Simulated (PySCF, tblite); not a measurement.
# C3H5NO: Lewis adducts, NMR shifts, part 2 of 2

tblite 0.8.0 and PySCF 2.14.0. Atoms count from 0. Earlier steps stand in the parts before.

### 13 Single point (C₃H₅NO): wB97X-D3(BJ)/ma-def2-TZVP in dichloromethane

Geometry: PBE0-D3(BJ)/ma-def2-SVP.

The job: settings as JSON, then the geometry in Å.

```
{"job": {"kind": "sp", "xc": "wB97X", "basis": "ma-def2-TZVP", "d3": "d3bj", "grid": 2, "solvent": "dichloromethane"}, "charge": 0, "multiplicity": 1}
C     -1.806026     0.195549    -0.291848
C     -0.601201     0.200633     0.288091
N      0.576875    -0.199385    -0.331203
C      1.797022    -0.193403     0.286355
O      1.994533     0.152821     1.426269
H     -1.957430    -0.133476    -1.323877
H     -2.680965     0.527471     0.267117
H     -0.446898     0.527901     1.319158
H      0.538429    -0.514969    -1.293515
H      2.608873    -0.549725    -0.388076
```

The log of the run:

```text
final grid: 82688 points
cycle   1  E = -247.4826720763  dE = -1.438e-03  |g| = 3.967e-02  |ddm| = 2.824e-01
cycle   2  E = -247.4826598317  dE =  1.224e-05  |g| = 4.754e-02  |ddm| = 7.484e-02
cycle   3  E = -247.4830363261  dE = -3.765e-04  |g| = 4.415e-03  |ddm| = 3.075e-02
cycle   4  E = -247.4830486770  dE = -1.235e-05  |g| = 1.787e-03  |ddm| = 1.713e-02
cycle   5  E = -247.4830501356  dE = -1.459e-06  |g| = 7.174e-04  |ddm| = 4.863e-03
cycle   6  E = -247.4830503541  dE = -2.185e-07  |g| = 2.287e-04  |ddm| = 1.512e-03
cycle   7  E = -247.4830503926  dE = -3.847e-08  |g| = 8.047e-05  |ddm| = 8.857e-04
cycle   8  E = -247.4830503974  dE = -4.773e-09  |g| = 2.341e-05  |ddm| = 2.904e-04
converged SCF energy = -247.4830503974
```

It took 4.9 s on 1 thread of Intel Xeon 6975P-C, shared host; peak memory 0.95 GiB.

### 14 Single point (HO−): wB97X-D3(BJ)/ma-def2-TZVP in dichloromethane

Geometry: PBE0-D3(BJ)/ma-def2-SVP.

The job: settings as JSON, then the geometry in Å.

```
{"job": {"kind": "sp", "xc": "wB97X", "basis": "ma-def2-TZVP", "d3": "d3bj", "grid": 2, "solvent": "dichloromethane"}, "charge": -1, "multiplicity": 1}
O     -0.080164    -0.301277     0.352455
H      0.085667     0.303806    -0.380751
```

The log of the run:

```text
final grid: 16584 points
cycle   1  E = -75.9625505660  dE = -2.292e-03  |g| = 5.869e-02  |ddm| = 1.720e-01
cycle   2  E = -75.9623673403  dE =  1.832e-04  |g| = 7.194e-02  |ddm| = 6.154e-02
cycle   3  E = -75.9632462269  dE = -8.789e-04  |g| = 5.508e-03  |ddm| = 3.295e-02
cycle   4  E = -75.9632603577  dE = -1.413e-05  |g| = 5.743e-04  |ddm| = 1.315e-02
cycle   5  E = -75.9632606109  dE = -2.532e-07  |g| = 1.649e-04  |ddm| = 1.249e-03
cycle   6  E = -75.9632606412  dE = -3.029e-08  |g| = 2.525e-05  |ddm| = 5.593e-04
cycle   7  E = -75.9632606418  dE = -6.049e-10  |g| = 4.258e-06  |ddm| = 8.765e-05
converged SCF energy = -75.9632606418
```


### 15 Lewis adducts: wB97X-D3(BJ)/ma-def2-TZVP

This step combines the energies above: geometries from PBE0-D3(BJ)/ma-def2-SVP, zero-point and thermal terms from PBE0-D3(BJ)/ma-def2-SVP.

The job: settings as JSON, then the geometry in Å.

```
{"job": {"kind": "la", "atoms": [3], "partners": ["H-", "OH-"], "geom": {"xc": "PBE0", "basis": "ma-def2-SVP", "d3": "d3bj", "grid": 1}, "hess": 1, "level": {"xc": "wB97X", "basis": "ma-def2-TZVP", "d3": "d3bj", "solvents": ["dichloromethane"]}}, "charge": 0, "multiplicity": 1}
C     -1.806026     0.195549    -0.291848
C     -0.601201     0.200633     0.288091
N      0.576875    -0.199385    -0.331203
C      1.797022    -0.193403     0.286355
O      1.994533     0.152821     1.426269
H     -1.957430    -0.133476    -1.323877
H     -2.680965     0.527471     0.267117
H     -0.446898     0.527901     1.319158
H      0.538429    -0.514969    -1.293515
H      2.608873    -0.549725    -0.388076
```

Output (the driver's rows laid out field by field):

```text
Lewis adducts, wB97X-D3(BJ)/ma-def2-TZVP // PBE0-D3(BJ)/ma-def2-SVP

row 1
  formula                 C3H6NO
  charge                  -1
  multiplicity            1
  smiles                  C=CNC[O-]
  kept                    yes
  pieces                  1
  point_group             C1
  partner                 H-
  start_atom              3
  bound_to                3 C 1.143
  nearest                 3 C 1.143
  parent_bonds_kept       yes
  electronic              143.62
  enthalpy                130.12
  free_energy             101.86
  solution                dichloromethane 40.24
  partner_charge          0.003

row 2
  formula                 C3H6NO2
  charge                  -1
  multiplicity            1
  smiles                  C=CN[C@@H]([O-])O
  kept                    yes
  pieces                  1
  point_group             C1
  partner                 OH-
  start_atom              3
  bound_to                3 C 1.47
  nearest                 3 C 1.47
  parent_bonds_kept       yes
  electronic              139.2
  enthalpy                133.59
  free_energy             92.77
  solution                dichloromethane 10.12
  partner_charge          -0.351
```

It took 8.5 min on 1 thread of Intel Xeon 6975P-C, shared host.

Some single points behind these values are not shown above.

Energy given off on binding (kJ/mol, gas phase, 298 K for the thermal columns):

```tsv
partner	nearest atom	electronic	enthalpy	free energy
H-	C3, 1.14 Å	143.6	130.1	101.9
OH-	C3, 1.47 Å	139.2	133.6	92.8
```

Enthalpies in a continuum (kJ/mol, same sign): dichloromethane: H- 40.2, OH- 10.1.

### 16 NMR shifts: GIAO PBE0/pcSseg-1

The job: settings as JSON, then the geometry in Å.

```
{"job": {"kind": "nmr", "xc": "PBE0", "basis": "pcSseg-1", "pop": false}, "charge": 0, "multiplicity": 1}
C     -1.806026     0.195549    -0.291848
C     -0.601201     0.200633     0.288091
N      0.576875    -0.199385    -0.331203
C      1.797022    -0.193403     0.286355
O      1.994533     0.152821     1.426269
H     -1.957430    -0.133476    -1.323877
H     -2.680965     0.527471     0.267117
H     -0.446898     0.527901     1.319158
H      0.538429    -0.514969    -1.293515
H      2.608873    -0.549725    -0.388076
```

With the program's defaults for keys left out, this is: GIAO PBE0/pcSseg-1 NMR shielding, non-relativistic, gas phase.

The log of the run:

```text
coarse grid: 8512 points
cycle   1  E = -246.8018924649  dE =  7.873e-01  |g| = 8.300e-01  |ddm| = 2.762e+00
cycle   2  E = -246.2368988052  dE =  5.650e-01  |g| = 1.863e+00  |ddm| = 2.242e+00
cycle   3  E = -246.9383808646  dE = -7.015e-01  |g| = 1.504e-01  |ddm| = 1.741e+00
cycle   4  E = -246.9421937746  dE = -3.813e-03  |g| = 8.619e-02  |ddm| = 1.658e-01
cycle   5  E = -246.9438012026  dE = -1.607e-03  |g| = 1.846e-02  |ddm| = 6.434e-02
cycle   6  E = -246.9438788127  dE = -7.761e-05  |g| = 6.103e-03  |ddm| = 1.739e-02
cycle   7  E = -246.9438863572  dE = -7.544e-06  |g| = 2.533e-03  |ddm| = 5.790e-03
final grid: 82688 points
cycle   8  E = -246.9814040047  dE =  1.850e-06  |g| = 1.316e-02  |ddm| = 1.780e-02
cycle   9  E = -246.9812985276  dE =  1.055e-04  |g| = 2.673e-02  |ddm| = 2.609e-02
cycle  10  E = -246.9814381660  dE = -1.396e-04  |g| = 1.745e-03  |ddm| = 1.832e-02
cycle  11  E = -246.9814388230  dE = -6.569e-07  |g| = 2.334e-04  |ddm| = 1.290e-03
cycle  12  E = -246.9814388327  dE = -9.766e-09  |g| = 1.232e-04  |ddm| = 2.230e-04
cycle  13  E = -246.9814388358  dE = -3.024e-09  |g| = 3.348e-05  |ddm| = 8.732e-05
cycle  14  E = -246.9814388360  dE = -2.584e-10  |g| = 1.051e-05  |ddm| = 3.482e-05
converged SCF energy = -246.9814388360

GIAO shielding tensors (ppm)
atom      isotropic    diamagn.    paramagn.     s11        s22        s33       span
  0 C       87.441     254.656    -167.214     -9.233    108.352    163.205    172.438
  1 C       49.772     253.428    -203.655    -71.660     62.482    158.496    230.156
  2 N       96.042     328.963    -232.921    -20.617    137.158    171.586    192.204
  3 C       26.862     244.441    -217.578    -74.709     64.278     91.017    165.726
  4 O     -113.726     400.148    -513.874   -441.058   -244.555    344.435    785.493
  5 H       26.703      30.877      -4.175     24.518     25.176     30.415      5.897
  6 H       26.681      29.083      -2.402     24.927     25.078     30.039      5.111
  7 H       24.006      31.337      -7.331     20.930     23.102     27.986      7.056
  8 H       25.540      34.656      -9.116     22.664     26.563     27.391      4.727
  9 H       23.430      26.275      -2.845     19.641     23.668     26.981      7.340
```

Run time: 4 s. Hardware: 1 thread of Intel Xeon 6975P-C, shared host; peak memory 0.54 GiB.

No reference compound was run at this level, so shieldings alone are listed.

```tsv
atoms	environment	σ (ppm)
C3	amide carbonyl carbon	26.9
C1	alkene carbon bearing nitrogen	49.8
C0	β carbon of an enol-ether or enamine type C=C	87.4
H9	hydrogen on an amide carbonyl carbon	23.43
H7	hydrogen on an alkene carbon bearing nitrogen	24.01
H8	hydrogen on an amide-type nitrogen	25.54
H6	hydrogen on a β carbon of an enol-ether or enamine type C=C	26.68
H5	hydrogen on a β carbon of an enol-ether or enamine type C=C	26.70
N2	amide-type nitrogen	96.0
O4	amide-type carbonyl oxygen	-113.7
```

### 17 NMR shifts (C₃H₆NO−): GIAO PBE0/pcSseg-1

The job: settings as JSON, then the geometry in Å.

```
{"job": {"kind": "nmr", "xc": "PBE0", "basis": "pcSseg-1", "pop": false}, "charge": -1, "multiplicity": 1}
C     -1.885936     0.179009    -0.261047
C     -0.604893     0.184770     0.213041
N      0.511507    -0.279048    -0.365586
C      1.846205    -0.338855     0.384536
O      1.821327     0.252482     1.535324
H     -2.151758    -0.248598    -1.234671
H     -2.689159     0.617450     0.334177
H     -0.366030     0.616538     1.195697
H      0.436905    -0.778439    -1.245792
H      2.578526     0.080672    -0.380781
H      2.075607    -1.457982     0.404343
```

Method: GIAO PBE0/pcSseg-1 NMR shielding, non-relativistic, gas phase.

The log of the run:

```text
coarse grid: 9128 points
cycle   1  E = -247.3203398599  dE =  6.060e-01  |g| = 9.661e-01  |ddm| = 2.874e+00
cycle   2  E = -245.9880310631  dE =  1.332e+00  |g| = 2.498e+00  |ddm| = 7.390e+00
cycle   3  E = -247.4999819080  dE = -1.512e+00  |g| = 2.760e-01  |ddm| = 6.856e+00
cycle   4  E = -247.5139990547  dE = -1.402e-02  |g| = 1.619e-01  |ddm| = 4.571e-01
cycle   5  E = -247.5198768595  dE = -5.878e-03  |g| = 2.133e-02  |ddm| = 1.197e-01
cycle   6  E = -247.5199628132  dE = -8.595e-05  |g| = 1.052e-02  |ddm| = 2.686e-02
cycle   7  E = -247.5199887517  dE = -2.594e-05  |g| = 2.509e-03  |ddm| = 1.030e-02
cycle   8  E = -247.5199899739  dE = -1.222e-06  |g| = 9.758e-04  |ddm| = 2.701e-03
final grid: 88056 points
cycle   9  E = -247.5578892966  dE = -1.559e-05  |g| = 9.105e-03  |ddm| = 2.095e-02
cycle  10  E = -247.5578662367  dE =  2.306e-05  |g| = 1.439e-02  |ddm| = 2.000e-02
cycle  11  E = -247.5579050976  dE = -3.886e-05  |g| = 1.674e-03  |ddm| = 1.503e-02
cycle  12  E = -247.5579057068  dE = -6.091e-07  |g| = 2.154e-04  |ddm| = 1.886e-03
cycle  13  E = -247.5579057105  dE = -3.732e-09  |g| = 1.758e-04  |ddm| = 3.372e-04
cycle  14  E = -247.5579057178  dE = -7.332e-09  |g| = 1.593e-05  |ddm| = 1.670e-04
cycle  15  E = -247.5579057179  dE = -6.304e-11  |g| = 4.122e-06  |ddm| = 2.484e-05
converged SCF energy = -247.5579057179

GIAO shielding tensors (ppm)
atom      isotropic    diamagn.    paramagn.     s11        s22        s33       span
  0 C      130.792     254.362    -123.570     59.658    155.329    177.390    117.732
  1 C       39.278     250.913    -211.635    -82.128     24.048    175.914    258.041
  2 N      111.015     326.431    -215.417     62.244    124.340    146.460     84.216
  3 C       93.824     231.068    -137.243     61.122     76.624    143.726     82.604
  4 O      203.756     400.901    -197.144     48.664    245.954    316.651    267.987
  5 H       28.711      32.372      -3.661     25.721     27.235     33.177      7.456
  6 H       29.037      31.041      -2.003     26.530     27.228     33.354      6.825
  7 H       24.128      31.043      -6.914     21.220     21.531     29.633      8.413
  8 H       28.522      35.599      -7.077     24.939     30.016     30.612      5.673
  9 H       24.573      26.543      -1.969     19.643     23.994     30.082     10.439
 10 H       24.491      26.549      -2.059     19.315     23.926     30.231     10.916
```

It took 4.5 s on 1 thread of Intel Xeon 6975P-C, shared host; peak memory 0.57 GiB.

No reference compound was run at this level, so shieldings alone are listed. Atoms listed in one row are averaged.

```tsv
atoms	environment	σ (ppm)
C1	alkene carbon bearing nitrogen	39.3
C3	sp3 CH2 bonded to N and O	93.8
C0	β carbon of an enol-ether or enamine type C=C	130.8
H7	hydrogen on an alkene carbon bearing nitrogen	24.13
H9, H10	hydrogen on an sp3 CH2 bonded to N and O	24.53
H8	hydrogen on an enamine nitrogen	28.52
H5	hydrogen on a β carbon of an enol-ether or enamine type C=C	28.71
H6	hydrogen on a β carbon of an enol-ether or enamine type C=C	29.04
N2	enamine nitrogen	111.0
O4	oxygen bonded to C	203.8
```

### 18 Spectra of the species

The job: settings as JSON, then the geometry in Å.

```
{"job": {"kind": "la", "atoms": [3], "partners": ["H-", "OH-"], "geom": {"xc": "PBE0", "basis": "ma-def2-SVP", "d3": "d3bj", "grid": 1}, "hess": 1, "level": {"xc": "wB97X", "basis": "ma-def2-TZVP", "d3": "d3bj", "solvents": ["dichloromethane"]}, "spectra": true}, "charge": 0, "multiplicity": 1}
C     -1.806026     0.195549    -0.291848
C     -0.601201     0.200633     0.288091
N      0.576875    -0.199385    -0.331203
C      1.797022    -0.193403     0.286355
O      1.994533     0.152821     1.426269
H     -1.957430    -0.133476    -1.323877
H     -2.680965     0.527471     0.267117
H     -0.446898     0.527901     1.319158
H      0.538429    -0.514969    -1.293515
H      2.608873    -0.549725    -0.388076
```

The log of the run:

```text
nmr C=CNC=O +0: GIAO PBE0/pcSseg-1 NMR shielding, non-relativistic, gas phase
nmr C=CNC[O-] -1: GIAO PBE0/pcSseg-1 NMR shielding, non-relativistic, gas phase
nmr C=CN[C@@H]([O-])O -1: GIAO PBE0/pcSseg-1 NMR shielding, non-relativistic, gas phase
```

Wall time 15 s (1 thread of Intel Xeon 6975P-C, shared host); peak memory 0.66 GiB.

This step only lists the spectra that were run on the species above.

### 19 What came out

The summary covers parts 1 to 2.

| quantity | value |
| --- | --- |
| strongest single infrared mode (GFN2-xTB) | 1765 cm⁻¹, 677 km/mol |
| zero-point energy (GFN2-xTB) | 48.0 kcal/mol |
| point group | Cs |
| rotational constants (main isotopes) | 20.05, 2.96, 2.58 GHz |
| binding enthalpy (−ΔH), H- (wB97X-D3(BJ)/ma-def2-TZVP) | 130.1 kJ/mol |
| binding enthalpy (−ΔH), OH- (wB97X-D3(BJ)/ma-def2-TZVP) | 133.6 kJ/mol |
| shieldings of C, H (PBE0/pcSseg-1) | C3 26.9, C1 49.8, C0 87.4, H9 23.4, H7 24.0, H8 25.5, H6 26.7, H5 26.7 ppm and more |

All 24 modes are real, so the xTB geometry is a minimum. The strongest single mode, at 1765 cm⁻¹, moves mainly C3 and O4. GFN2-xTB is a fitted tight-binding method: band positions and strengths are rough. Its intensities can rank the bands wrongly. Relaxing lowered the energy by 0.031 eV in 3 steps; the close pair that moved most is C0–H6, from 1.073 to 1.090 Å (PBE0/ma-def2-SVP). At wB97X-D3(BJ)/ma-def2-TZVP the binding enthalpy (−ΔH) runs from 130.1 kJ/mol (H-) to 133.6 kJ/mol (OH-). At PBE0/pcSseg-1: The largest span, 785 ppm, is at O4, where the paramagnetic term is -514 ppm.

The anion's highest level is positive in at least one run, so there the basis alone may hold the extra electron.
